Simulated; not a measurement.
The input (input.yaml):

```yaml
crystal:
  periodic: [false, false, false]
  atoms:
    - { symbol: O, position_ang: [0.814578, -1.218484, 0.822921] }
    - { symbol: C, position_ang: [0.047401, -0.353356, 0.155845] }
    - { symbol: O, position_ang: [-1.161611, -0.770859, -0.214919] }
    - { symbol: O, position_ang: [0.553962, 0.964597, -0.125673] }
    - { symbol: H, position_ang: [-0.254329, 1.378102, -0.638175] }
magnetization:
  spin_polarized: true
  initial_magnetization: 1
basis:
  gaussian: { orbitals: STO-3G }
hamiltonian:
  xc: revpbe
md:
  timestep: 0.5
  n_steps: 266
  ensemble: nve
  temperature: 500.0
  initial_velocities: maxwell_boltzmann
  seed: 133938
```

Run as:

```bash
$ dft run input.yaml --threads 1 --pin off --max-ram 2048MiB --backend cpu --events-out ev --progress --plain --runs-dir out
```

Hardware: 1 thread of Arm Neoverse V2 (shared host).

Roughly how long does this run take, and how much memory?

3.7 min, with a peak of 0.087 GiB, for 267 ionic steps.
